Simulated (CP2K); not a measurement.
# C4H5N (pyrrole): r2SCAN/def2-SVP, part 2 of 2

CP2K 2026.2. The steps go on from the part before.

### 3 The distorted shape, same level

Input file gas.inp:

```
&GLOBAL
    PROJECT gas
    RUN_TYPE ENERGY
    PRINT_LEVEL MEDIUM
&END GLOBAL

&FORCE_EVAL
    METHOD QUICKSTEP
    &DFT
        BASIS_SET_FILE_NAME ./def2_svp.basis
        POTENTIAL_FILE_NAME POTENTIAL
        CHARGE 0
        MULTIPLICITY 1
        &QS
            METHOD GAPW
            EPS_DEFAULT 1.0E-10
        &END QS
        &MGRID
            CUTOFF 280
            REL_CUTOFF 50
            NGRIDS 4
        &END MGRID
        &POISSON
            PERIODIC NONE
            POISSON_SOLVER MULTIPOLE
        &END POISSON
        &SCF
            SCF_GUESS ATOMIC
            EPS_SCF 1.0E-07
            MAX_SCF 150
            ADDED_MOS 3
            &DIAGONALIZATION
                ALGORITHM STANDARD
            &END DIAGONALIZATION
            &MIXING
                METHOD PULAY_MIXING
                ALPHA 0.2
                NBUFFER 4
            &END MIXING
        &END SCF
        &XC
            &XC_FUNCTIONAL
                &MGGA_X_R2SCAN
                &END MGGA_X_R2SCAN
                &MGGA_C_R2SCAN
                &END MGGA_C_R2SCAN
            &END XC_FUNCTIONAL
        &END XC
        &PRINT
            &MOMENTS
                PERIODIC F
                REFERENCE COM
                MAX_MOMENT 1
            &END MOMENTS
            &MO ON
                ENERGIES T
                OCCUPATION_NUMBERS T
                NDIGITS 6
                &EACH
                    QS_SCF 0
                &END EACH
                ADD_LAST NUMERIC
            &END MO
            &LOWDIN ON
            &END LOWDIN
            &HIRSHFELD OFF
            &END HIRSHFELD
        &END PRINT
    &END DFT
    &SUBSYS
        &CELL
            ABC [angstrom] 9.7 10.9 11.6
            PERIODIC NONE
        &END CELL
        &COORD
            C     -0.019451    -0.065079     0.081629
            C      0.346149    -1.383579     0.448229
            C     -0.313751    -1.681479     1.612629
            N     -1.059451    -0.593079     1.956429
            C     -0.890151     0.397121     1.034629
            H      0.721300     1.143400    -1.821400
            H      1.017449    -2.040979    -0.081371
            H     -0.311651    -2.573479     2.217729
            H     -1.645951    -0.530179     2.767729
            H     -1.397851     1.343421     1.128729
        &END COORD
        &TOPOLOGY
            &CENTER_COORDINATES
            &END CENTER_COORDINATES
        &END TOPOLOGY
        &KIND C
            BASIS_SET def2-SVP
            POTENTIAL ALL
            LEBEDEV_GRID 194
            RADIAL_GRID 100
        &END KIND
        &KIND N
            BASIS_SET def2-SVP
            POTENTIAL ALL
            LEBEDEV_GRID 194
            RADIAL_GRID 100
        &END KIND
        &KIND H
            BASIS_SET def2-SVP
            POTENTIAL ALL
            LEBEDEV_GRID 194
            RADIAL_GRID 100
        &END KIND
    &END SUBSYS
&END FORCE_EVAL
```

On the command line:

```sh
$ OMP_NUM_THREADS=1 cp2k.psmp -i gas.inp > gas.out 2>&1
```

What it wrote:

```text
CP2K| version string:                                       CP2K version 2026.2
 CP2K| Input file name                                                   gas.inp

 GLOBAL| Basis set file name                                    ./def2_svp.basis
 GLOBAL| Potential file name                                           POTENTIAL
 GLOBAL| Coordinate file name                                      __STD_INPUT__
 GLOBAL| Method name                                                        CP2K
 GLOBAL| Project name                                                        gas
 GLOBAL| Run type                                                         ENERGY
 GLOBAL| FFT library                                                       FFTW3
 GLOBAL| Diagonalization library                                       ScaLAPACK
 GLOBAL| Global print level                                               MEDIUM
 GLOBAL| Total number of message passing processes                             1
 GLOBAL| Number of threads for this process                                    1
 GLOBAL| CPU model name                                                  UNKNOWN

 CELL| Volume [angstrom^3]:                                          1226.468000
 CELL| Vector a [angstrom]:       9.700     0.000     0.000   |a| =     9.700000
 CELL| Vector b [angstrom]:       0.000    10.900     0.000   |b| =    10.900000
 CELL| Vector c [angstrom]:       0.000     0.000    11.600   |c| =    11.600000
 CELL| Angle (b,c), alpha [degree]:                                    90.000000
 CELL| Angle (a,c), beta  [degree]:                                    90.000000
 CELL| Angle (a,b), gamma [degree]:                                    90.000000
 CELL| Numerically orthorhombic:                                             YES
 CELL| Periodicity                                                          NONE

 GENERATE|  Preliminary Number of Bonds generated:                             0
 GENERATE|  Achieved consistency in connectivity generation.

 PW_GRID| Information for grid number                                          1
 PW_GRID| Cutoff [a.u.]                                                     23.7
 PW_GRID| spherical cutoff:                                                   NO
 PW_GRID|   Bounds   1              0      49                Points:          50
 PW_GRID|   Bounds   2              0      49                Points:          50
 PW_GRID|   Bounds   3              0      49                Points:          50
 PW_GRID| Volume element (a.u.^3)  0.6621E-01     Volume (a.u.^3)      8276.6164
 PW_GRID| Grid span                                                    HALFSPACE

 DFT| Spin restricted Kohn-Sham (RKS) calculation                            RKS
 DFT| Multiplicity                                                             1
 DFT| Number of spin states                                                    1
 DFT| Charge                                                                   0
 DFT| Self-interaction correction (SIC)                                       NO
 DFT| Cutoffs: density                                              1.000000E-10
 DFT|          gradient                                             1.000000E-10
 DFT|          tau                                                  1.000000E-10
 DFT|          cutoff_smoothing_range                               0.000000E+00
 DFT| XC density smoothing                                                  NONE
 DFT| XC derivatives                                                          PW

 FUNCTIONAL| MGGA_X_R2SCAN:
 FUNCTIONAL| {scale=1.000, spin-unpolarized}
 FUNCTIONAL| MGGA_C_R2SCAN:
 FUNCTIONAL| {scale=1.000, spin-unpolarized}

 QS| Method:                                                                GAPW
 QS| Density plane wave grid type                        NON-SPHERICAL FULLSPACE
 QS| Number of grid levels:                                                    4
 QS| Density cutoff [a.u.]:                                                140.0
 QS| Multi grid cutoff [a.u.]: 1) grid level                               140.0
 QS|                           2) grid level                                46.7
 QS|                           3) grid level                                15.6
 QS|                           4) grid level                                 5.2
 QS| Grid level progression factor:                                          3.0
 QS| Relative density cutoff [a.u.]:                                        25.0
 QS| Interaction thresholds: eps_pgf_orb:                                1.0E-05
 QS|                         eps_filter_matrix:                          0.0E+00
 QS|                         eps_core_charge:                            1.0E-12
 QS|                         eps_rho_gspace:                             1.0E-10
 QS|                         eps_rho_rspace:                             1.0E-10
 QS|                         eps_gvg_rspace:                             1.0E-05
 QS|                         eps_ppl:                                    1.0E-02
 QS|                         eps_ppnl:                                   1.0E-07
 QS| GAPW|      One center basis from orbital basis primitives
 QS| GAPW|                   eps_fit:                                    1.0E-04
 QS| GAPW|                   eps_iso:                                    1.0E-12
 QS| GAPW|                   eps_svd:                                    1.0E-08
 QS| GAPW|                   eps_cpc:                                    1.0E-10
 QS| GAPW|   atom-r-grid: quadrature:                                     GC_LOG
 QS| GAPW|      atom-s-grid:  max l :                                          4
[... 180 lines left out ...]
  Step     Update method      Time    Convergence         Total energy    Change
[... 1 line left out ...]
  Decoupling Energy:                                               0.0000088971
[... 1 line left out ...]
  Decoupling Energy:                                              -0.0011575193
[... 1 line left out ...]
  Decoupling Energy:                                               0.0000685500
[... 1 line left out ...]
  Decoupling Energy:                                               0.0001287340
[... 1 line left out ...]
  Decoupling Energy:                                               0.0001571068
[... 1 line left out ...]
  Decoupling Energy:                                               0.0002355347
[... 1 line left out ...]
  Decoupling Energy:                                               0.0002977446
[... 1 line left out ...]
  Decoupling Energy:                                               0.0002790775
[... 1 line left out ...]
  Decoupling Energy:                                               0.0003003717
[... 1 line left out ...]
  Decoupling Energy:                                               0.0003263162
[... 1 line left out ...]
  Decoupling Energy:                                               0.0003317803
[... 1 line left out ...]
  Decoupling Energy:                                               0.0003332978
[... 1 line left out ...]
  Decoupling Energy:                                               0.0003457774
[... 1 line left out ...]
  Decoupling Energy:                                               0.0003440614
[... 1 line left out ...]
  Decoupling Energy:                                               0.0003477143
[... 1 line left out ...]
  Decoupling Energy:                                               0.0003492136
[... 1 line left out ...]
  Decoupling Energy:                                               0.0003494304
[... 1 line left out ...]
  Decoupling Energy:                                               0.0003501849
[... 1 line left out ...]
  Decoupling Energy:                                               0.0003501106
[... 1 line left out ...]
  Decoupling Energy:                                               0.0003505278
[... 1 line left out ...]
  Decoupling Energy:                                               0.0003511185
[... 1 line left out ...]
  Decoupling Energy:                                               0.0003511560
[... 1 line left out ...]
  Decoupling Energy:                                               0.0003514694
[... 1 line left out ...]
  Decoupling Energy:                                               0.0003515620
[... 1 line left out ...]
  Decoupling Energy:                                               0.0003515237
[... 1 line left out ...]
  Decoupling Energy:                                               0.0003515655
[... 1 line left out ...]
  Decoupling Energy:                                               0.0003515877
    27 Pulay/Diag. 0.20E+00    1.8     0.00000447      -209.7049611438 -1.26E-05
  Decoupling Energy:                                               0.0003515974
    28 Pulay/Diag. 0.20E+00    1.8     0.00000227      -209.7049510936  1.01E-05
  Decoupling Energy:                                               0.0003516478
    29 Pulay/Diag. 0.20E+00    1.9     0.00001164      -209.7049564490 -5.36E-06
  Decoupling Energy:                                               0.0003516326
    30 Pulay/Diag. 0.20E+00    1.9     0.00000432      -209.7049575787 -1.13E-06
  Decoupling Energy:                                               0.0003516537
    31 Pulay/Diag. 0.20E+00    1.9     0.00000604      -209.7049599753 -2.40E-06
  Decoupling Energy:                                               0.0003516540
    32 Pulay/Diag. 0.20E+00    1.9     0.00000077      -209.7049586019  1.37E-06
  Decoupling Energy:                                               0.0003516537
    33 Pulay/Diag. 0.20E+00    1.9     0.00000028      -209.7049605372 -1.94E-06
  Decoupling Energy:                                               0.0003516557
    34 Pulay/Diag. 0.20E+00    1.9     0.00000077      -209.7049587496  1.79E-06
  Decoupling Energy:                                               0.0003516560
    35 Pulay/Diag. 0.20E+00    1.9     0.00000009      -209.7049595637 -8.14E-07

  *** SCF run converged in    35 steps ***

  Electronic density on regular grids:        -27.4329208047        8.5670791953
  Core density on regular grids:               36.0000000000        0.0000000000
  Hard and soft densities (Lebedev):          -63.5772747738      -55.0101976352
  Total Rho_soft + Rho1_hard - Rho1_soft      -35.9999979434
  Total charge density (r-space):               0.0000020566
  Total Rho_soft + Rho0_soft (g-space):         0.0000019634

  Overlap energy of the core charge distribution:               0.00000920285511
  Self energy of the core charge distribution:               -171.30293301373641
  Core Hamiltonian energy:                                    -34.24610364870037
  Hartree energy:                                              67.21890491400275
  Exchange-correlation energy:                                -12.11134621851063

  GAPW| Exc from hard and soft atomic rho1:                   -18.02184036657296
  GAPW| local Eh = 1 center integrals:                        -41.24165043301069

  Total energy:                                              -209.70495956367324

 MO| EIGENVALUES AND OCCUPATION NUMBERS
 MO|
 MO|  Index      Eigenvalue [a.u.]        Eigenvalue [eV]             Occupation
 MO|      1             -14.231859            -387.268569               2.000000
 MO|      2             -10.084125            -274.403001               2.000000
 MO|      3             -10.077065            -274.210887               2.000000
[... 17 lines of this table left out ...]
 MO|     21               0.052817               1.437217               0.000000
 MO| Sum:                                                              36.000000
 MO| E(Fermi):           -0.204495 a.u.         -5.564585 eV
 MO| Band gap:            0.060495 a.u.          1.646141 eV

 !-----------------------------------------------------------------------------!
                     Mulliken Population Analysis

 #  Atom  Element  Kind  Atomic population                           Net charge
       1     C        1          6.031246                             -0.031246
       2     C        1          6.105687                             -0.105687
       3     C        1          5.960873                              0.039127
[... 6 lines of this table left out ...]
      10     H        3          0.962800                              0.037200
 # Total charge                             36.000000                  0.000000

 !-----------------------------------------------------------------------------!

 LOWDIN POPULATION ANALYSIS

 #  Atom  Element  Kind  Atomic population                           Net charge
       1     C        1          6.060753                             -0.060753
       2     C        1          6.094122                             -0.094122
       3     C        1          6.030114                             -0.030114
[... 6 lines of this table left out ...]
      10     H        3          0.973929                              0.026071
 # Total charge                             36.000000                 -0.000000

 ELECTRIC/MAGNETIC MOMENTS
  Reference Point [Bohr]              8.99836632     10.22719105     12.03254968
  Charges
    Electronic=    -36.00000000    Core=    36.00000000    Total=     0.00000000
  Dipoles are based on the traditional operator.
  Dipole moment [Debye]
    X= -0.1600844E+01 Y= -0.6290578E+00 Z=  0.2737924E+01  Total=      3.2333641

 ENERGY| Total FORCE_EVAL ( QS ) energy [hartree]           -209.704959563673242

 MEMORY| Estimated peak process memory [MiB]                                 975

 -------------------------------------------------------------------------------
 ----                             MULTIGRID INFO                            ----
 -------------------------------------------------------------------------------
 count for grid        1:           3396          cutoff [a.u.]          140.00
 count for grid        2:           1132          cutoff [a.u.]           46.67
 count for grid        3:            447          cutoff [a.u.]           15.56
 count for grid        4:             16          cutoff [a.u.]            5.19
 total gridlevel count  :           4991

 -------------------------------------------------------------------------------
 -                                                                             -
 -                                T I M I N G                                  -
 -                                                                             -
 -------------------------------------------------------------------------------
 SUBROUTINE                       CALLS  ASD         SELF TIME        TOTAL TIME
                                MAXIMUM       AVERAGE  MAXIMUM  AVERAGE  MAXIMUM
 CP2K                                 1  1.0    0.022    0.022   64.626   64.626
 qs_energies                          1  2.0    0.000    0.000   64.256   64.256
 scf_env_do_scf                       1  3.0    0.000    0.000   63.797   63.797
 scf_env_do_scf_inner_loop           35  4.0    0.003    0.003   63.797   63.797
 qs_ks_update_qs_env                 35  5.0    0.000    0.000   52.420   52.420
 rebuild_ks_matrix                   35  6.0    0.000    0.000   52.417   52.417
 qs_ks_build_kohn_sham_matrix        35  7.0    0.005    0.005   52.417   52.417
 qs_vxc_create                       35  8.0    0.001    0.001   24.742   24.742
 xc_vxc_pw_create                    35  9.0    0.238    0.238   24.741   24.741
 fft_wrap_pw1pw2                    989  9.8    0.015    0.015   22.883   22.883
 fft_wrap_pw1pw2_140                563 11.1    0.153    0.153   21.835   21.835
 xc_functional_eval                1470 10.0    0.007    0.007   19.578   19.578
 libxc_lda_eval                    1470 11.0   19.555   19.555   19.571   19.571
 xc_rho_set_and_dset_create          35 10.0    0.156    0.156   17.858   17.858
 calculate_vxc_atom                  35  8.0    1.294    1.294   14.261   14.261
 -------------------------------------------------------------------------------

 -------------------------------------------------------------------------------
```

It took 65 s on 1 thread of Arm Neoverse V1, shared host; peak memory 0.95 GiB.

### 4 Summary of results

This closing draws on all 2 parts.

Level: r2SCAN/def2-SVP.

| quantity | value |
| --- | --- |
| first shape: total energy | -209.89347 Eh |
| first shape: dipole moment | 2.03 D |
| first shape: HOMO energy | -5.18 eV |
| first shape: LUMO energy | 0.51 eV |
| first shape: HOMO–LUMO gap | 5.68 eV |
| distorted shape: total energy | -209.70496 Eh |
| distorted shape: dipole moment | 3.23 D |
| distorted shape: HOMO energy | -5.56 eV |
| distorted shape: LUMO energy | -3.92 eV |
| distorted shape: HOMO–LUMO gap | 1.65 eV |
| energy change with the C1–H6 bond stretched from 1.079 to 2.373 Å | 5.130 eV |

**Reading.** One bond (distorted shape) is far stretched, which a spin-restricted single reference describes badly; a broken-symmetry solution may lie lower. With the C1–H6 bond stretched from 1.079 to 2.373 Å the energy rises by 5.13 eV (118 kcal/mol). The first shape isn't relaxed at this level, so the change isn't measured from a minimum. A restricted reference can't describe the breaking bond well at this length.
